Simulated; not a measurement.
Energy landscape of CH2, singlet (an excited state: the ground state is a triplet): symmetric bend, bond length relaxed. Scanned: H-C-H angle. Other coordinates (C-H bond length) were minimised at PBE0/def2-TZVP.

The free coordinates were minimised at PBE0/def2-TZVP in PySCF; the energy column is the unnamed code with full CI/aug-cc-pVDZ, frozen core, in kcal/mol.

```
a / °   C-H bond length / Å     E
------  -------------------  ----
172.39                1.068  28.0
165.21                1.070  27.0
156.68                1.074  24.5
148.54                1.079  20.7
138.18                1.086  14.5
133.16                1.089  11.5
125.13                1.095   6.9
115.66                1.102   2.6
107.81                1.108   0.4
98.19                 1.115   0.0
90.65                 1.122   1.6
84.58                 1.128   4.1
77.18                 1.137   9.0
66.65                 1.153  19.3
60                    1.167  27.9
```

The scan ran from 180.0 to 60.0; beyond the range shown the relaxed coordinates jump or full CI changes its symmetry label.
